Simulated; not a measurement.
The structure below was handed to an optimiser as a first guess. Hydrogen isocyanide (intended: SMILES [C-]#[NH+]), bond N2-H3 stretched by 1.4 A.

```xyz
3

C      1.5545     0.2267     0.0266
N      0.4068     0.0709     0.0083
H     -1.9614    -0.2976    -0.0349
```
Charge 0, spin multiplicity 1.

Level of theory: frozen-core CCSD(T)/def2-TZVP, restricted as run.

The run did not converge; its last values are not results. Cause: geometry relaxation stalled after 52 steps at max|allowed force component| = 1.03e3 eV/Å: a line search along the steepest descent rejected every trial down to a displacement of 9.8e-6 Å, where the energy changed by +3.62e1 eV against the -2.26e-2 eV the ….

It made 52 energy evaluations.
